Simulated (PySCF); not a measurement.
**J couplings in [C$_{4}$H$_{7}$O]-**

Molfile (atoms numbered from 1):
```
C4H7O
     RDKit          3D

 12 11  0  0  0  0  0  0  0  0999 V2000
   -1.3807    1.4807   -0.0490 C   0  0  0  0  0  0  0  0  0  0  0  0
   -0.0864    0.9904   -0.1004 C   0  0  0  0  0  0  0  0  0  0  0  0
    0.9966    1.5923    0.1371 O   0  0  0  0  0  0  0  0  0  0  0  0
    0.0638   -0.4985   -0.5069 C   0  0  0  0  0  0  0  0  0  0  0  0
    0.9710   -1.2351    0.4669 C   0  0  0  0  0  0  0  0  0  0  0  0
   -1.5582    2.5310    0.2103 H   0  0  0  0  0  0  0  0  0  0  0  0
   -2.2435    0.8483   -0.2821 H   0  0  0  0  0  0  0  0  0  0  0  0
   -0.9159   -0.9983   -0.6052 H   0  0  0  0  0  0  0  0  0  0  0  0
    0.5415   -0.5154   -1.5064 H   0  0  0  0  0  0  0  0  0  0  0  0
    0.4706   -1.3770    1.4409 H   0  0  0  0  0  0  0  0  0  0  0  0
    1.8493   -0.5905    0.6345 H   0  0  0  0  0  0  0  0  0  0  0  0
    1.2995   -2.2252    0.1025 H   0  0  0  0  0  0  0  0  0  0  0  0
  1  2  2  0
  2  3  1  0
  2  4  1  0
  4  5  1  0
  1  6  1  0
  1  7  1  0
  4  8  1  0
  4  9  1  0
  5 10  1  0
  5 11  1  0
  5 12  1  0
M  CHG  1   3  -1
M  END
```

Method: B3LYP/pcJ-1 (without the spin–dipole term)//PBE0-D3(BJ)/def2-SVP, PySCF; isolated molecule, single conformer, non-relativistic. Couplings are averaged over pairs made equivalent by symmetry, fast rotation or ring inversion, so a value needn't be that of the named pair in this geometry, while other rotamers aren't included; one pair stands for each set, and the list holds a selection of those of at least 0.8 Hz over up to four bonds, among pairs with at least one C or H atom (others weren't computed).

Isotopes: ¹³C, ¹H, ¹⁷O. Couplings to quadrupolar nuclei such as 17O and 33S are rarely resolved in practice.

```json
{"pair": "C1, C2", "bonds": "1", "J (Hz)": "?"}
{"pair": "C1, H6", "bonds": "1", "J (Hz)": "155.4"}
{"pair": "C1, H7", "bonds": "1", "J (Hz)": "?"}
{"pair": "C2, O3", "bonds": "1", "J (Hz)": "31.2"}
{"pair": "C2, C4", "bonds": "1", "J (Hz)": "36.3"}
{"pair": "C4, C5", "bonds": "1", "J (Hz)": "39.4"}
{"pair": "C4, H8", "bonds": "1", "J (Hz)": "?"}
{"pair": "C5, H10", "bonds": "1", "J (Hz)": "129.9"}
{"pair": "C1, O3", "bonds": "2", "J (Hz)": "-1.8"}
{"pair": "C1, C4", "bonds": "2", "J (Hz)": "26.1"}
{"pair": "C2, C5", "bonds": "2", "J (Hz)": "-1.6"}
{"pair": "C2, H7", "bonds": "2", "J (Hz)": "5.4"}
{"pair": "C2, H8", "bonds": "2", "J (Hz)": "?"}
{"pair": "O3, C4", "bonds": "2", "J (Hz)": "-3.9"}
{"pair": "C4, H10", "bonds": "2", "J (Hz)": "-3.5"}
{"pair": "C5, H8", "bonds": "2", "J (Hz)": "?"}
{"pair": "H6, H7", "bonds": "2", "J (Hz)": "5.9"}
{"pair": "H10, H11", "bonds": "2", "J (Hz)": "-12.0"}
{"pair": "C1, C5", "bonds": "3", "J (Hz)": "1.1"}
{"pair": "C1, H8", "bonds": "3", "J (Hz)": "?"}
{"pair": "C2, H10", "bonds": "3", "J (Hz)": "?"}
{"pair": "O3, C5", "bonds": "3", "J (Hz)": "-1.8"}
{"pair": "O3, H7", "bonds": "3", "J (Hz)": "-1.8"}
{"pair": "C4, H6", "bonds": "3", "J (Hz)": "10.9"}
{"pair": "C4, H7", "bonds": "3", "J (Hz)": "?"}
{"pair": "H8, H10", "bonds": "3", "J (Hz)": "8.2"}
```

**Question.** Estimate the withheld couplings, with signs.

**Answer.** 
- ¹J(C1,C2) = 89.3 Hz (bond length 1.385 Å)
- ¹J(C1,H7) = 158.2 Hz (bond length 1.095 Å, sp2 carbon)
- ¹J(C4,H8) = 126.5 Hz (bond length 1.104 Å, sp3 carbon)
- ²J(C2,H8) = -3.4 Hz (mean over equivalent pairs that range from -5.5 to -1.3 Hz in this conformer)
- ²J(C5,H8) = -3.0 Hz (mean over equivalent pairs that range from -3.9 to -2.1 Hz in this conformer)
- ³J(C1,H8) = 1.9 Hz (dihedral angle 6°)
- ³J(C2,H10) = 3.8 Hz (mean over equivalent pairs that range from 1.1 to 7.5 Hz in this conformer)
- ³J(C4,H7) = 2.8 Hz (dihedral angle 0°)

The B3LYP/pcJ-1 indirect spin-spin coupling run behind this (12 atoms in its input) needed 16 s (wall time) on one thread (processor not recorded).
